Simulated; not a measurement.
C₆⁻. Total charge -1; doublet. Geometry PBE0-D4/def2-SVP, that of the neutral singlet; atoms count from 1.

```csv
atom,x (Å),y (Å),z (Å)
C1,-0.481,-1.386,0.159
C2,-0.572,-0.281,0.888
C3,0.356,1.026,-0.118
C4,0.772,0.380,-1.198
C5,-0.291,1.006,1.039
C6,0.216,-0.745,-0.770
```

The structure comes from a short search, and lower isomers may exist.

(1) Estimate the Mulliken populations from the PBE0/def2-TZVPD orbitals of the program.

(2) Where does the spin sit?

(3) And the Mayer bond orders between heavy atoms (over 0.3)?

Results:

(1) 
```
atom  charge (e)  spin (α − β)
  C1       -0.87          0.19
  C2        0.54          0.14
  C3        0.54          0.14
  C4       -0.87          0.19
  C5       -0.87          0.19
  C6        0.54          0.14
```
Mulliken values depend strongly on the basis. With diffuse functions, as here, like atoms can get unlike values, and bond orders can come out too low or too high.

(2) Summed by element: C 1.00, of 1 unpaired in all. Largest on single atoms: C5 0.19, C4 0.19, C1 0.19.

(3) C1–C2 1.01 (1.33 Å); C1–C6 1.01 (1.33 Å); C2–C5 1.01 (1.33 Å); C3–C4 1.01 (1.33 Å); C3–C5 1.01 (1.33 Å); C4–C6 1.01 (1.33 Å).
